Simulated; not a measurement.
A run for the program: R-CCSD(T)/aug-cc-pV(D+d)Z on CH4S (SMILES CS) with ghost functions, monomers drawn apart or pushed together. Files ending in .json are basis or fitting sets from the Basis Set Exchange.

Input:
```yaml
crystal:
  periodic: [false, false, false]
  atoms:
    - {symbol: C, position_ang: [0.84233243, 0.79028179, 3.53209581]}
    - {symbol: S, position_ang: [-0.79526301, -0.00907220, 3.51571926]}
    - {symbol: H, position_ang: [0.84774632, 1.66449507, 4.17955876]}
    - {symbol: H, position_ang: [1.53522567, 0.05231761, 3.93288375]}
    - {symbol: H, position_ang: [1.15985268, 1.06044997, 2.52700551]}
    - {symbol: H, position_ang: [-1.48374397, 1.03292900, 3.02203647]}
basis:
  gaussian:
    orbitals: aug-cc-pV_D+d_Z.json
    ghost_atoms:
      - {symbol: H, position_ang: [0.02957959, -0.32952898, 0.15438861]}
      - {symbol: H, position_ang: [0.37830172, -0.16103389, -0.48324705]}
magnetization: {spin_polarized: false}
correlation: {method: ccsd_t, electrons: outside_noble_gas}
scf: {lower_state_search: off}
```

It printed:

```
WARN dft: RAYON_NUM_THREADS=2 ignored (pool sized by the plan → 2); use --threads N
Functional definition: HF
these checks for a lower state are left out or cut short: stability, starts, cluster_reference, orbital_swaps, neighbouring_geometries, increment
integrals: 0.16 GiB planned
1050 factors; integrals over basis functions are off by at most 9.1e-4 eV
mean field: 0.21 GiB planned
mean field evaluation 1: about -11910.1401 eV, gradient 2.0e1 eV
mean field evaluation 2: about -11910.1401 eV, gradient 2.0e1 eV
mean field evaluation 4: about -11911.3407 eV, gradient 2.3e0 eV
mean field evaluation 8: about -11911.3641 eV, gradient 9.7e-5 eV
mean field -11911.36410410 eV, -437.7345570132 hartree, gradient 1.1e-6 eV, S^2 0.000000; 0 other end points of the search recorded, 0 dependent functions left out
6 core orbitals not correlated
reference -11911.36410410 eV, -437.7345570132 hartree; 7, 7 occupied and 96, 96 virtual orbitals, 1050 factors
second order -8.26570938 eV of doubles, -0.00000000 eV of singles
coupled cluster: 0.45 GiB planned
cycle   1  -8.96007960 eV  change   -6.9e-1 eV  update   6.4e-2
cycle   2  -9.22522447 eV  change   -2.7e-1 eV  update   2.0e-2
cycle   3  -9.25194496 eV  change   -2.7e-2 eV  update   5.7e-3
cycle   4  -9.25185963 eV  change    8.5e-5 eV  update   1.6e-3
cycle   5  -9.25160230 eV  change    2.6e-4 eV  update   4.1e-4
cycle   6  -9.25155572 eV  change    4.7e-5 eV  update   1.4e-4
cycle   7  -9.25156507 eV  change   -9.3e-6 eV  update   4.4e-5
cycle   8  -9.25157005 eV  change   -5.0e-6 eV  update   1.6e-5
perturbative correction -0.29808630 eV, -0.0109544693 hartree
Total energy: -11920.91376045 eV, -438.0855004108 hartree
Checks for a lower state left out: stability, starts, cluster_reference, orbital_swaps, neighbouring_geometries, increment
```

The run converged.

Cost: around 8 core-seconds (rough).
